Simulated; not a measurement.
Input file for the program: R-B3LYP/def2-TZVPPD on SiH4 (SMILES [SiH4]) with ghost functions, monomers drawn apart or pushed together. Files ending in .json are basis or fitting sets from the Basis Set Exchange.

Input:
```yaml
crystal:
  periodic: [false, false, false]
  atoms:
    - {symbol: Si, position_ang: [-0.24613738, 0.04687569, 0.49853634]}
    - {symbol: H, position_ang: [0.04355055, 0.15977475, -0.95264155]}
    - {symbol: H, position_ang: [0.70713302, -0.91810712, 1.09116522]}
    - {symbol: H, position_ang: [-1.63420295, -0.42679459, 0.67625395]}
    - {symbol: H, position_ang: [-0.06512832, 1.37535047, 1.12299427]}
basis:
  gaussian:
    orbitals: def2-TZVPPD.json
    ghost_atoms:
      - {symbol: C, position_ang: [1.15092900, 0.52866933, 5.60167168]}
      - {symbol: S, position_ang: [-0.53288057, -0.16340895, 5.53836368]}
      - {symbol: H, position_ang: [1.73246808, 0.22550171, 4.73358287]}
      - {symbol: H, position_ang: [1.03373259, 1.61068622, 5.58511819]}
      - {symbol: H, position_ang: [1.66035761, 0.24264941, 6.51914361]}
      - {symbol: H, position_ang: [-0.18091072, -1.45925703, 5.54244809]}
hamiltonian:
  xc: {name: B3LYP}
scf: {lower_state_search: off}
```

The head of its log:

```
WARN dft: RAYON_NUM_THREADS=1 ignored (pool sized by the plan → 1); use --threads N
Functional definition: B3LYP
these checks for a lower state are left out or cut short: stability, starts, cluster_reference, orbital_swaps, neighbouring_geometries, increment
integrals: 0.19 GiB planned
1230 factors; their error is unknown
mean field: 1.45 GiB planned
mean field evaluation 1: about -7943.0266 eV, gradient 1.1e1 eV
mean field evaluation 2: about -7943.3791 eV, gradient 5.2e0 eV
```

Question: Predict the final total energy.

Answer: -291.9172 hartree.
